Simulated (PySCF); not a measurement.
**How the method moves the adiabatic energies of losing or gaining an electron of acetonitrile**

Structure: `CC#N` (C2H3N).

All levels share the PBE0-D3(BJ)/ma-def2-SVP structures and the PBE0-D3(BJ)/ma-def2-SVP thermal terms; only the single-point energies (PySCF) change. Values are adiabatic energies of losing or gaining an electron (0 K, eV).

Measured (NIST Chemistry WebBook): adiabatic ionisation energy 12.20 eV.

| level | ionisation energy to the radical cation | time |
| --- | --- | --- |
| HF/ma-def2-TZVP | 10.72 | 5.7 s |
| BLYP-D3(BJ)/ma-def2-TZVP | 11.56 | 61 s |
| PBE0-D3(BJ)/6-31G* | 11.67 | 12 s |
| BHandHLYP/ma-def2-TZVP | 11.75 | 22 s |
| PBE0-D3(BJ)/def2-TZVPP | 11.76 | 25 s |
| PBE0-D3(BJ)/aug-cc-pVTZ | 11.76 | 47 s |
| PBE0-D3(BJ)/def2-TZVP | 11.76 | 19 s |
| PBE0-D3(BJ)/aug-pcseg-1 | 11.77 | 15 s |
| PBE0-D3(BJ)/ma-def2-TZVP | 11.77 | – |
| PBE0-D3(BJ)/6-31+G* | 11.78 | 9.1 s |
| PBE0-D3(BJ)/def2-SV(P) | 11.82 | 12 s |

Times are wall times for all single points of a level on 1 thread of Arm Neoverse V1, a shared host; the dash marks the run that also made the structures. BLYP ran on a slower path of this set-up, which computes the density-fitting integrals anew in every SCF cycle while the other levels store them. So the times needn't show the usual order of cost, and those levels read slower than they are.

Hartree-Fock leaves out electron correlation, so its ionisation energies and electron affinities from energy differences mostly come out too low, often by 1 eV or more, where an electron pair is broken or made.

At HF/ma-def2-TZVP a relaxed species lies above the same state at the other structure, so the structures fit that level poorly.

The spread: 1.10 eV, from 10.72 to 11.82.
